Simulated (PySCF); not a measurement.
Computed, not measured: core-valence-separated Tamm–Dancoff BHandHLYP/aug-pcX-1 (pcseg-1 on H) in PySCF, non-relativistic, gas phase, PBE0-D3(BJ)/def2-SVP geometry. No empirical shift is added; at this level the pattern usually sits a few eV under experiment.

Main lines of an unknown, eV (oscillator strength): C K: 285.5 (0.070), 285.5 (0.069), 285.5 (0.023), 286.2 (0.029), 286.5 (0.020); O K: 529.5 (0.046), 534.8 (0.007). Listed: the first five lines at most of each edge with a tenth or more of its strongest line's intensity; roots within 0.03 eV on the same or equivalent atoms are summed. Only the lowest roots were sought, and the top ones are left out.

Problem. Which candidate gives them?
A. `O=C(F)C1CC1`
B. `O=C1CC(F)C1`
C. `O1C=C[C@@H](F)C1`

Solution. A. 

- `O=C(F)C1CC1`: C K: 285.5 (0.070), 285.5 (0.069), 285.5 (0.023), 286.2 (0.029), 286.5 (0.020); O K: 529.5 (0.046), 534.8 (0.007). First C line listed at 285.5 eV, hole on the three-membered-ring carbon; first O line listed at 529.5 eV, hole on the carbonyl oxygen (1s→π*).
- `O=C1CC(F)C1`: C K: 283.4 (0.078), 286.1 (0.031), 286.7 (0.036), 286.8 (0.064), 287.1 (0.036); O K: 528.7 (0.051). First C line listed at 283.4 eV, hole on the ketone carbonyl carbon (1s→π*); first O line listed at 528.7 eV, hole on the ketone oxygen (1s→π*).
- `F[C@@H]1C=COC1`: C K: 283.1 (0.048), 284.1 (0.073), 285.7 (0.014), 286.8 (0.045), 286.9 (0.045); O K: 533.2 (0.016), 534.5 (0.018), 534.9 (0.017), 535.5 (0.005), 536.0 (0.019). First C line listed at 283.1 eV, hole on the alkene CH carbon (1s→π*); first O line listed at 533.2 eV, hole on the cyclic ether oxygen.

One conformer each; other structures than these candidates weren't tested.

The values belong to the conformer `[O:1]=[C:2]([F:3])[CH:4]1[CH2:5][CH2:6]1`: O1–C2–C4–C5 34°.

Run times: 3 timed runs behind this (inputs of 11 atoms) needed 7.6 to 27 s of wall time each, on one thread of AMD EPYC 9R45 or Arm Neoverse V2 (where recorded). Some hosts were shared with other jobs, which can slow a run.
